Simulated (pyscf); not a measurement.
## Four-centre exchange: Cl–Ta(Cl)(Cl)(Cl)–Cl + ammonia (NH₃) -> H₂N–Ta(Cl)(Cl)(Cl)–Cl + hydrogen chloride (HCl)

Gas phase, singlet surface, charge 0. Bonds broken: Ta1–Cl2, N7–H8. Bonds formed: Ta1–N7, Cl2–H8. Structures and frequencies: ωB97X-D3(BJ)/def2-SVP in PySCF.

Transition state (Å):

```xyz
10

Ta    -1.4097    -0.0347    -0.6186
Cl    -0.1904     0.1005     1.9338
Cl    -0.3076    -2.0716    -0.7366
Cl    -2.2799    -0.0971    -2.7043
Cl    -3.1354    -0.8685     0.6650
Cl    -1.9485     2.1776    -0.1794
N      0.4881     0.7229    -0.8104
H      0.5423     0.5233     0.8668
H      0.6483     1.7154    -0.9718
H      1.2503     0.1559    -1.1768
```

One imaginary mode, 287i cm⁻¹; descent along it reached the two sides named, in the forms told below.

| bond | change | reactant side (Å) | saddle | product side |
|---|---|---|---|---|
| Ta1–Cl2 | breaks | 2.336 | 2.8 | 2.9 |
| N7–H8 | breaks | 1.022 | 1.690 | 2.7 |
| Ta1–N7 | forms | 2.335 | 2.052 | 1.982 |
| Cl2–H8 | forms | 2.7 | 1.362 | 1.288 |

Electronic energies relative to the separated reactants (kcal/mol):

| level | barrier | reaction energy | reverse barrier |
|---|---|---|---|
| ωB97X-D3(BJ)/def2-TZVP | 6.3 | +7.0 | -0.7 |
| PBE/def2-TZVP | 9.1 | +7.3 | 1.8 |
| r²SCAN/def2-TZVP | 7.3 | +6.7 | 0.6 |
| B3LYP-D3(BJ)/def2-TZVP | 7.7 | +6.2 | 1.5 |
| PBE0-D3(BJ)/def2-TZVP | 6.6 | +6.4 | 0.3 |
| M06-2X/def2-TZVP | 6.2 | +3.3 | 2.9 |
| ωB97M-D3(BJ)/def2-TZVP | 7.4 | +4.1 | 3.3 |
| HF/def2-TZVP | 21.0 | +2.9 | 18.1 |

With ωB97M-D3(BJ)/def2-TZVP energies and thermal terms (ideal gas, 1 atm, RRHO with modes under 100 cm⁻¹ raised to 100, one conformer, R ln 2 for rigid chiral ones), in kcal/mol:

```json
[
 {"T (K)": "298", "ΔH‡": "5.3", "ΔG‡": "15.5", "ΔH": "+2.2", "ΔG": "+1.9"},
 {"T (K)": "600", "ΔH‡": "5.8", "ΔG‡": "25.7", "ΔH": "+2.8", "ΔG": "+1.5"},
 {"T (K)": "900", "ΔH‡": "6.7", "ΔG‡": "35.4", "ΔH": "+3.4", "ΔG": "+0.7"},
 {"T (K)": "1200", "ΔH‡": "7.6", "ΔG‡": "44.8", "ΔH": "+3.9", "ΔG": "-0.3"}
]
```

On the reactant side the descent ends in an adduct with a N–Ta contact, 34.0 kcal/mol under the separated species and 40.3 kcal/mol under the saddle at ωB97X-D3(BJ)/def2-TZVP. On the product side the descent ends in an adduct with a Cl–Ta contact, 2.8 kcal/mol under the separated species and 2.1 kcal/mol under the saddle at ωB97X-D3(BJ)/def2-TZVP. At ωB97X-D3(BJ)/def2-TZVP the saddle lies under the separated products but above the product adduct: the reverse barrier is negative only against the separated species, and the forward threshold there is about the reaction energy. What is counted as formed (N–Ta) is already present as a longer contact in the reactant adduct; forming that adduct is a step of its own. What is counted as broken (Cl–Ta) persists as a longer contact in the product adduct; parting that adduct is a step of its own. This is the saddle that the search found; another between the same sides may lie lower. Elements past Kr carry the def2 core potentials, without spin-orbit coupling.
